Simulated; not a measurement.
C4H7FS can be A, `C=CC(C)(F)S`, or B, `CC(=S)C(C)F`.

Calculated with an electronic-structure code (gas phase, PBE0-D4/def2-TZVP geometries, no zero-point term in ΔE). CCSD(T)/CBS is the MP2 limit (def2-TZVPP, def2-QZVPP) plus CCSD(T) − MP2 in def2-TZVPP, frozen cores. DFT in def2-TZVPP. B3LYP here is the variant with VWN-RPA as its local correlation; programs differ in this. Each species was taken in one conformer, which may not be the lowest.

**Question.** Which isomer does CCSD(T)/CBS put lower? Give the gap. (Estimate.)

**Answer.** The calculation gave: B, by 4.3 kcal/mol.

**Question.** Give E(B) − E(A) in kcal/mol with B3LYP-D4, r2SCAN-D4, CCSD/def2-TZVPP, B2PLYP, MP2/def2-TZVPP, HF/def2-TZVPP, CCSD(T)/def2-TZVPP. (Estimate.)

**Answer.** The calculation gave: B3LYP-D4 -4.7, r2SCAN-D4 -5.1, CCSD/def2-TZVPP -4.1, B2PLYP -5.4, MP2/def2-TZVPP -5.4, HF/def2-TZVPP -3.9, CCSD(T)/def2-TZVPP -4.6. None reverses the order clearly.

Largest T1 diagnostic: 0.014.

In def2-TZVPP, CCSD(T) changes the Hartree–Fock value by −0.8 kcal/mol (the triples alone add −0.5 kcal/mol) and MP2 changes it by −1.6 kcal/mol.

Wall-clock times of runs on species here (13 atoms): PBE0-D4/def2-TZVPP single point (2 runs), 1.6 to 2.7 s each; PBE0-D4/def2-TZVP relaxation (2 runs), 10 to 12 s each. They ran on one NVIDIA H100 GPU, with 2 threads of AMD EPYC 7R13. The hosts and some GPUs were shared with other jobs. The program was a development build.
